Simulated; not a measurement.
Input file:

```yaml
crystal:
  periodic: [false, false, false]
  atoms:
    - {symbol: B, position_ang: [0.000000, 0.000000, -1.421400]}
    - {symbol: O, position_ang: [0.000000, 0.000000, -0.129200]}
    - {symbol: Si, position_ang: [0.000000, 0.000000, 1.550600]}
basis:
  gaussian: {orbitals: cc-pVDZ}
magnetization: {spin_polarized: false, initial_magnetization: 3}
correlation: {method: bccd_t, electrons: outside_noble_gas}
```

```sh
$ dft run in.yaml --threads 1 --pin off --events-out ev --progress --plain --max-ram 2393MiB
```

(1) Roughly how long does this take on 1 thread of Arm Neoverse V2, shared host, and how much host memory?

```
445 factors; integrals over basis functions are off by at most 7.5e-4 eV
mean field evaluation 1: about -10564.2008 eV, gradient 2.7e1 eV
mean field evaluation 2: about -10564.2584 eV, gradient 2.8e1 eV
mean field evaluation 4: about -10566.2605 eV, gradient 1.2e1 eV
mean field evaluation 8: about -10567.1917 eV, gradient 1.1e0 eV
mean field evaluation 16: about -10567.2531 eV, gradient 2.0e-2 eV
mean field evaluation 32: about -10567.5715 eV, gradient 2.6e-1 eV
mean field evaluation 64: about -10567.2531 eV, gradient 3.0e-5 eV
mean field evaluation 96: about -10567.5886 eV, gradient 2.7e-6 eV
mean field evaluation 128: about -10563.1673 eV, gradient 2.4e1 eV
mean field evaluation 160: about -10567.1366 eV, gradient 9.2e-7 eV
...
cycle   5  -9.03578426 eV  change    3.5e-4 eV  update   2.7e-3
cycle   6  -9.03764359 eV  change   -1.9e-3 eV  update   1.4e-3
cycle   7  -9.03718902 eV  change    4.5e-4 eV  update   8.3e-4
cycle   8  -9.03753841 eV  change   -3.5e-4 eV  update   4.5e-4
cycle   9  -9.03758469 eV  change   -4.6e-5 eV  update   2.6e-4
cycle  10  -9.03769623 eV  change   -1.1e-4 eV  update   1.3e-4
cycle  11  -9.03769994 eV  change   -3.7e-6 eV  update   4.7e-5
cycle  12  -9.03771575 eV  change   -1.6e-5 eV  update   2.5e-5
cycle  13  -9.03769868 eV  change    1.7e-5 eV  update   1.2e-5
cycle  14  -9.03770489 eV  change   -6.2e-6 eV  update   5.3e-6
perturbative correction -0.43186492 eV, -0.0158707432 hartree
Total energy: -10576.72268156 eV, -388.6873893873 hartree
```

For the same geometry and basis RCCSDT(Q) lies 120.9 meV lower.

## Answers

(1) 7 s wall and 0.13 GiB.
